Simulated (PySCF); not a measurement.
## Where the electron goes

C5H8O.
Atom-mapped SMILES: `[CH3:1]/[CH:2]=[C:3](/[CH3:4])[CH:5]=[O:6]` (hydrogens: H7, H8, H9 on C1; H10 on C2; H11, H12, H13 on C4; H14 on C5)

Cartesian coordinates in Å at the PBE0-D3(BJ)/def2-SVP level; atoms count from 1:
```xyz
14
C5H8O angstrom
C      2.0235   -0.3924    0.0737
C      0.5911   -0.6857   -0.2174
C     -0.4966    0.0897   -0.0228
C     -1.8837   -0.3535   -0.3710
C     -0.3992    1.4445    0.5556
O     -1.3606    2.1522    0.7461
H      2.1994    0.5887    0.5307
H      2.6172   -0.4474   -0.8542
H      2.4377   -1.1613    0.7469
H      0.4101   -1.6776   -0.6525
H     -2.5264   -0.3551    0.5233
H     -1.8878   -1.3586   -0.8143
H     -2.3495    0.3516   -1.0768
H      0.6247    1.8047    0.8176
```

Level of theory: TDDFT wB97X-D/def2-SVPD, vertical, gas phase, core orbitals frozen in the response (PySCF 2.14.0, density-fitted response routines).

Frontier orbitals with the atoms that hold most of them (Löwdin shares over 4%, at most four atoms; ? is withheld):

```tsv
orbital	ε (eV)	atoms
HOMO-3	-12.68	C4 20%, C2 11%, H12 11%, C1 10%
HOMO-2	-12.46	C4 24%, C2 18%, C1 16%, C3 15%
HOMO-1	-9.40	?
HOMO	?	?
LUMO	0.13	C2 25%, C5 24%, O6 23%, C3 14%
LUMO+1	2.25	C1 24%, C2 17%, C4 8%, H9 8%
LUMO+2	2.76	C4 21%, C1 14%, H12 10%, H7 10%
```

(1) Which atoms hold the HOMO, and with what shares?

(2) Give the leading atoms of the HOMO-1.

(3) What is the HOMO energy, and the HOMO–LUMO gap?

## Answers

(1) O6 (bonded to C) 60%; C5 (bonded to C, O and H) 15%; C3 (bonded to 3 C) 9%; H14 (bonded to C) 8%. By element: oxygen 60%, carbon 24% or more, hydrogen 8% or more.

(2) C3 (bonded to 3 C) 30%; C2 (bonded to 2 C and H) 29%; O6 (bonded to C) 9%; C4 (bonded to C and 3 H) 8%. By element: carbon 67% or more, oxygen 9%.

(3) ε(HOMO) = -9.30 eV; the gap is 9.43 eV (0.3464 hartree).

Q: How does S1 compare with the orbital gap of 9.43 eV?

A: S1 is at 3.81 eV (f = 0.0004), 5.62 eV below the gap, made of HOMO→LUMO (95%). Without the coupling terms of the response equations the lowest excitation would equal the gap.

Q: One configuration dominates each of S1, S2 and S4. Which, and how do the shares of the two leading atoms of either orbital change from the occupied to the empty one?

A: 
- S1 (3.81 eV, f 0.0004), HOMO→LUMO (95%): O6 60% → 23%, C5 15% → 24%, C2 at most 9% → 25%
- S2 (5.65 eV, f 0.353), HOMO-1→LUMO (96%): C3 30% → 14%, C2 29% → 25%, C5 at most 8% → 24%
- S4 (7.47 eV, f 0.0027), HOMO-1→LUMO+1 (88%): C3 30% → at most 8%, C2 29% → 17%, C1 at most 8% → 24%

Löwdin shares depend on the basis, the more so with diffuse functions.

One conformer stands for the species.

Timing: the TDDFT wB97X-D/def2-SVPD run behind this (14 atoms in its input) needed 86 s (wall time) on one thread (processor not recorded).
